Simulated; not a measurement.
## HgS (P3₂21, No. 154)

All values below come from r²SCAN0 (PAW).

Settings: plane-wave cutoff 520 eV, 6×6×4 k mesh (along the axes of the cell as run), Fermi–Dirac smearing 0.01 eV, scalar-relativistic PAW data made under PBE.

Cell (measured lattice):

HgS is modelled in the trigonal space group P3₂21 (No. 154), Pearson symbol hP6. Lattice parameters: a = 4.1450 Å, b = 4.1450 Å, c = 9.4960 Å, α = 90.00°, β = 90.00°, γ = 120.00°. Hg on 3a is coordinated by 2 S at 2.368 Å (linear). S on 3b sees 2 Hg at 2.368 Å (bent). (Neighbours: up to the widest gap in distance over summed covalent radii, below 1.35, at either atom; cation-cation and far metal-metal contacts left out.)

- band gap = 3.12 eV
- smallest direct gap on the k points sampled = 3.17 eV

Note: cell and atoms aren't relaxed at this level (largest force component 0.04 eV/Å, pressure 1.4 GPa).

Spin–orbit coupling is not included.

Static lattice: no zero-point or thermal effects.

It cost about 14 core-minutes (a rough figure) of CPU time.
